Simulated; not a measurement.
How the smallest direct gap on the k points sampled of spinel CdIn2S4 moves with the method

No measured value is used here.

```json
[
 {"level (code)": "LDA+SOC", "value (eV)": "1.15"},
 {"level (code)": "BLYP", "value (eV)": "1.35"},
 {"level (code)": "PBE+SOC", "value (eV)": "1.44"},
 {"level (code)": "RPBE", "value (eV)": "1.60"},
 {"level (code)": "r²SCAN+SOC", "value (eV)": "2.03"},
 {"level (code)": "B3LYP (VWN-RPA form)", "value (eV)": "2.69"},
 {"level (code)": "HSE06+SOC", "value (eV)": "2.49"},
 {"level (code)": "r²SCAN0", "value (eV)": "3.52"},
 {"level (code)": "Hartree–Fock", "value (eV)": "9.13"}
]
```

At these levels the smallest gap is indirect and lower: LDA+SOC 1.04, BLYP 1.23, PBE+SOC 1.32, RPBE 1.48, r²SCAN+SOC 1.90, B3LYP (VWN-RPA form) 2.55, HSE06+SOC 2.39, r²SCAN0 3.37, Hartree–Fock 8.95 eV. Computed values are for a static lattice. Spin–orbit coupling is included only where a level's name says +SOC; with heavier elements it mostly lowers gaps and can invert bands.  Values are at the measured cell (atoms relaxed with PBEsol, but with slightly different sulfur positions for HSE06+SOC, which also shifts its gap somewhat). Cutoffs and k meshes differ between the levels. The program's density-functional and Hartree–Fock values are scalar-relativistic unless marked +SOC, with PAW data made under PBE.

The program is a code for electronic structure.
